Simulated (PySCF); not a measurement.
# BH2F (SMILES [H]B([H])F) at CISD/STO-6G

What is the energy change on altering one bond length of BH2F at CISD/STO-6G? 

Program for the calculation: PySCF 2.14.0.

9 further runs of the same task are left out: 9 set aside as unsound or not needed.

### Step 1. Starting point

The species is BH2F (4 atoms), meant as a singlet with charge 0. As SMILES, `[H]B([H])F`. The shape is that of a GFN2-xTB optimisation.

Bond lengths: B1–F4 1.306 Å, B1–H2 1.171 Å, B1–H3 1.171 Å. Angles: H2–B1–F4 117.3°, H3–B1–F4 117.3°, H2–B1–H3 125.4°.

### Step 2. A single-point energy at CISD/STO-6G

Input file input.py:

```python
from pyscf import gto, ci

molecule = gto.M(
    atom='''
B        0.029990       0.049200       0.000600
H        1.198420      -0.033970       0.015630
H       -0.578270       1.050180      -0.019450
F       -0.650140      -1.065400       0.003230
''',
    verbose=4,
    max_memory=1860,
    basis='sto-6g',
)

calc0 = molecule.RHF()
calc0.conv_tol = 1e-10
calc0.kernel()
if not calc0.converged:
    calc0 = calc0.newton().run(calc0.mo_coeff, calc0.mo_occ)

cisd = ci.CISD(calc0, frozen=2)
cisd.kernel()
e_tot = cisd.e_tot
print(f'total energy: {e_tot:.8f} hartree')
```

The run is started by

```console
$ OMP_NUM_THREADS=1 python input.py
```

Standard output:

```text
PySCF version 2.14.0

[INPUT] num. atoms = 4
[INPUT] num. electrons = 16
[INPUT] charge = 0
[INPUT] spin (= nelec alpha-beta = 2S) = 0
[INPUT] symmetry False subgroup None
[INPUT] Mole.unit = angstrom
[INPUT] Symbol           X                Y                Z      unit          X                Y                Z       unit  Magmom
[INPUT]  1 B      0.029990000000   0.049200000000   0.000600000000 AA    0.056672886476   0.092974525329   0.001133835675 Bohr   0.0
[INPUT]  2 H      1.198420000000  -0.033970000000   0.015630000000 AA    2.264685582201  -0.064193996451   0.029536419327 Bohr   0.0
[INPUT]  3 H     -0.578270000000   1.050180000000  -0.019450000000 AA   -1.092771926052   1.984552581496  -0.036755173123 Bohr   0.0
[INPUT]  4 F     -0.650140000000  -1.065400000000   0.003230000000 AA   -1.228586542625  -2.013314213112   0.006103815382 Bohr   0.0

nuclear repulsion = 27.5083481838548
number of shells = 8
number of NR pGTOs = 72
number of NR cGTOs = 12
basis = sto-6g
ecp = {}

******** <class 'pyscf.scf.hf.RHF'> ********
method = RHF
initial guess = minao
damping factor = 0
level_shift factor = 0
DIIS = <class 'pyscf.scf.diis.CDIIS'>
diis_start_cycle = 1
diis_space = 8
diis_damp = 0
SCF conv_tol = 1e-10
SCF conv_tol_grad = None
SCF max_cycles = 50
direct_scf = True
direct_scf_tol = 1e-13
Set gradient conv threshold to 1e-05
Initial guess from minao.
init E= -124.716518227634
  HOMO = -0.322934796809001  LUMO = 0.16498088702896  gap/eV = 13.27686
cycle= 1 E= -124.725631128436  delta_E= -0.00911  |g|= 0.371  |ddm|= 2.02
  HOMO = -0.356026892671413  LUMO = 0.235600677361276  gap/eV = 16.09901
cycle= 2 E= -124.781437540836  delta_E= -0.0558  |g|= 0.107  |ddm|= 0.64
  HOMO = -0.411653761039553  LUMO = 0.267436053459929  gap/eV = 18.47898
cycle= 3 E= -124.785066449973  delta_E= -0.00363  |g|= 0.0194  |ddm|= 0.143
  HOMO = -0.412662662497482  LUMO = 0.269932116067512  gap/eV = 18.57435
cycle= 4 E= -124.785264044036  delta_E= -0.000198  |g|= 0.00127  |ddm|= 0.0428
  HOMO = -0.412765770205693  LUMO = 0.269388233187571  gap/eV = 18.56236
cycle= 5 E= -124.785265013224  delta_E= -9.69e-07  |g|= 0.000422  |ddm|= 0.00263
  HOMO = -0.412795324771032  LUMO = 0.269460377832983  gap/eV = 18.56512
cycle= 6 E= -124.785265126273  delta_E= -1.13e-07  |g|= 8.53e-05  |ddm|= 0.000963
  HOMO = -0.412775835569481  LUMO = 0.269449442892119  gap/eV = 18.56430
cycle= 7 E= -124.785265133886  delta_E= -7.61e-09  |g|= 1.09e-05  |ddm|= 0.00027
  HOMO = -0.412774008221138  LUMO = 0.269444942187357  gap/eV = 18.56412
cycle= 8 E= -124.785265133993  delta_E= -1.06e-10  |g|= 9.28e-07  |ddm|= 3.24e-05
  HOMO = -0.412773688427941  LUMO = 0.269445029351256  gap/eV = 18.56412
cycle= 9 E= -124.785265133993  delta_E= -5.68e-13  |g|= 6.43e-08  |ddm|= 2.18e-06
  HOMO = -0.412773683092642  LUMO = 0.269444992809689  gap/eV = 18.56412
Extra cycle  E= -124.785265133993  delta_E= -2.84e-14  |g|= 2.99e-08  |ddm|= 1.13e-07
converged SCF energy = -124.785265133993

******** <class 'pyscf.ci.cisd.RCISD'> ********
CISD nocc = 6, nmo = 10
frozen orbitals 2
max_cycle = 50
direct = 0
conv_tol = 1e-09
max_cycle = 50
max_space = 12
lindep = 0
nroots = 1
Init t2, MP2 energy = -0.0611364516151664
RCISD converged
E(RCISD) = -124.8615858207795  E_corr = -0.07632068678622161
total energy: -124.86158582 hartree
```

Wall time 0.64 s (1 thread of Intel Xeon Platinum 8488C (Sapphire Rapids), shared host); peak memory 0.12 GiB.

### Step 3. The distorted shape

Input file input.py:

```python
from pyscf import gto, ci

mol = gto.M(
    atom='''
B        0.151660      -0.151026       0.004611
H        1.320090      -0.234196       0.019641
H       -0.578270       1.050180      -0.019450
F       -0.528470      -1.265626       0.007241
''',
    basis='sto-6g',
    max_memory=1860,
    verbose=3,
)

hf = mol.RHF()
hf.conv_tol = 1e-10
hf.kernel()
if not hf.converged:
    hf = hf.newton().run(hf.mo_coeff, hf.mo_occ)

cisd = ci.CISD(hf, frozen=2)
cisd.kernel()
e_final = cisd.e_tot
print('E(%s) = %.9f' % ('CISD', e_final))
```

The run is started by

```console
$ OMP_NUM_THREADS=1 python input.py
```

Standard output:

```text
converged SCF energy = -124.757021841444
E(RCISD) = -124.8409373129941  E_corr = -0.08391547155018708
E(CISD) = -124.840937313
```

It took 0.68 s on 1 thread of Intel Xeon Platinum 8488C (Sapphire Rapids), shared host; peak memory 0.12 GiB.

### Step 4. Outcome

At CISD/STO-6G, 2 core orbitals frozen:

```
                                                         quantity          value
                                        first shape: total energy  -124.86159 Eh
                first shape: dipole moment (Hartree–Fock density)         0.25 D
                 first shape: HOMO energy (Hartree–Fock orbitals)      -11.23 eV
                 first shape: LUMO energy (Hartree–Fock orbitals)        7.33 eV
               first shape: HOMO–LUMO gap (Hartree–Fock orbitals)       18.56 eV
         first shape: correlation energy (2 core orbitals frozen)      -76.3 mEh
                                    distorted shape: total energy  -124.84094 Eh
            distorted shape: dipole moment (Hartree–Fock density)         0.23 D
             distorted shape: HOMO energy (Hartree–Fock orbitals)      -10.53 eV
             distorted shape: LUMO energy (Hartree–Fock orbitals)        7.37 eV
           distorted shape: HOMO–LUMO gap (Hartree–Fock orbitals)       17.89 eV
     distorted shape: correlation energy (2 core orbitals frozen)      -83.9 mEh
energy change with the B1–H3 bond stretched from 1.171 to 1.406 Å       0.562 eV
```

What this shows: With the B1–H3 bond stretched from 1.171 to 1.406 Å the energy rises by 0.56 eV (54.2 kJ/mol). The first shape isn't relaxed at this level, so the change isn't measured from a minimum. The minimal basis adds a large error of its own. Mulliken charges (first shape) of the mean-field density run from -0.19 on F4 to +0.35 on B1; they depend strongly on the basis. Mulliken charges (distorted shape) of the mean-field density run from -0.19 on F4 to +0.36 on B1; they depend strongly on the basis.
